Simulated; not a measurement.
The input, for the program:

```yaml
crystal:
  periodic: [false, false, false]
  atoms:
    - {symbol: B, position_ang: [0.000000, -0.179775, 0.786527]}
    - {symbol: N, position_ang: [0.000000, 0.067403, -0.564987]}
    - {symbol: H, position_ang: [0.000000, 0.657847, 1.639246]}
    - {symbol: H, position_ang: [0.000000, 0.995722, -0.965199]}
    - {symbol: H, position_ang: [0.000000, -0.661987, -1.258945]}
basis:
  gaussian: {orbitals: cc-pVDZ}
total_charge: 1
magnetization: {spin_polarized: false, initial_magnetization: 2}
hamiltonian: {pseudopotentials: {relativity: none}}
correlation: {method: ccsd_t, electrons: outside_noble_gas}
```

```sh
$ dft run in.yaml --threads 1 --pin off --events-out ev --progress --plain --max-ram 2393MiB
```

**Question.** Roughly how long does this take on 1 thread of Arm Neoverse V1, shared host, and how much host memory?

**Answer.** 2.1 s wall and 0.2 GiB.

```
396 factors; integrals over basis functions are off by at most 1.3e-3 eV
mean field evaluation 1: about -2181.6858 eV, gradient 4.6e1 eV
mean field evaluation 2: about -2181.6856 eV, gradient 4.7e1 eV
mean field evaluation 4: about -2189.5829 eV, gradient 1.5e1 eV
mean field evaluation 8: about -2190.3660 eV, gradient 6.9e-2 eV
mean field evaluation 16: about -2190.3494 eV, gradient 1.9e0 eV
mean field evaluation 32: about -2187.6699 eV, gradient 5.8e-3 eV
mean field evaluation 64: about -2183.9432 eV, gradient 7.2e-2 eV
mean field evaluation 96: about -2187.5787 eV, gradient 6.5e-3 eV
mean field evaluation 128: about -2182.0436 eV, gradient 1.2e0 eV
mean field evaluation 160: about -2180.4434 eV, gradient 2.9e0 eV
mean field evaluation 192: about -2187.6697 eV, gradient 1.2e-6 eV
mean field -2190.36604072 eV, -80.4944673129 hartree, gradient 2.5e-6 eV, S^2 2.000000; 4 other end points of the search recorded, 0 dependent functions left out
mean field evaluation 224: about -2187.7967 eV, gradient 2.0e0 eV
determinant -2190.36604072 eV, -80.4944673129 hartree, with singles and doubles -2196.28294386 eV, -80.7119094927 hartree
determinant -2187.66972316 eV, -80.3953794705 hartree, with singles and doubles -2194.13376984 eV, -80.6329288044 hartree
determinant -2187.57866390 eV, -80.3920331044 hartree, with singles and doubles -2193.72909220 eV, -80.6180571755 hartree
2 core orbitals not correlated: weight in the atoms' cores, before any rotation towards them, 1.000 or more for the frozen orbitals, at most 0.000 for the correlated occupied ones
reference -2190.36604072 eV, -80.4944673129 hartree; 6, 4 occupied and 35, 37 virtual orbitals, 396 factors
second order -5.03359266 eV of doubles, -0.07548544 eV of singles
cycle   1  -5.91692969 eV  change   -2.7e-5 eV  update   2.7e-4
cycle   2  -5.91694908 eV  change   -1.9e-5 eV  update   1.7e-4
cycle   3  -5.91695005 eV  change   -9.7e-7 eV  update   7.7e-5
cycle   4  -5.91694613 eV  change    3.9e-6 eV  update   2.6e-5
cycle   5  -5.91696497 eV  change   -1.9e-5 eV  update   6.6e-6
cycle   6  -5.91697399 eV  change   -9.0e-6 eV  update   2.4e-6
perturbative correction -0.10701167 eV, -0.0039326064 hartree
Total energy: -2196.39002638 eV, -80.7158447029 hartree
```
